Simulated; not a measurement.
Input (wB97X/def2-TZVPD):

Input:
```yaml
crystal:
  periodic: [false, false, false]
  atoms:
    - {symbol: Si, position_ang: [-0.00000000, -0.00000000, -0.57081981]}
    - {symbol: O, position_ang: [0.00000000, 0.00000000, 0.99893467]}
basis:
  gaussian:
    orbitals: def2-TZVPD
hamiltonian:
  xc: {name: wB97X}
```

Output:

```
WARN dft: RAYON_NUM_THREADS=1 ignored (pool sized by the plan → 1); use --threads N
Functional definition: wB97X
integrals: 0.02 GiB planned
468 factors; their error is unknown
integrals: 0.05 GiB planned
122 factors; integrals over basis functions are off by at most 1.3e-4 eV
mean field: 0.22 GiB planned
mean field evaluation 1: about -9916.6014 eV, gradient 6.6e1 eV
mean field evaluation 2: about -9878.2445 eV, gradient 1.4e2 eV
mean field evaluation 4: about -9924.8219 eV, gradient 1.5e0 eV
mean field evaluation 8: about -9924.8271 eV, gradient 2.1e-2 eV
mean field evaluation 16: about -9924.8345 eV, gradient 1.4e-5 eV
mean field -9924.83450636 eV, -364.7309408142 hartree, gradient 1.4e-5 eV, S^2 0.000000; 0 other end points of the search recorded, 0 dependent functions left out
reference -9924.83447731 eV, -364.7309397467 hartree; 11, 11 occupied and 72, 72 virtual orbitals, 468 factors
Total energy: -9924.83447731 eV, -364.7309397467 hartree
```
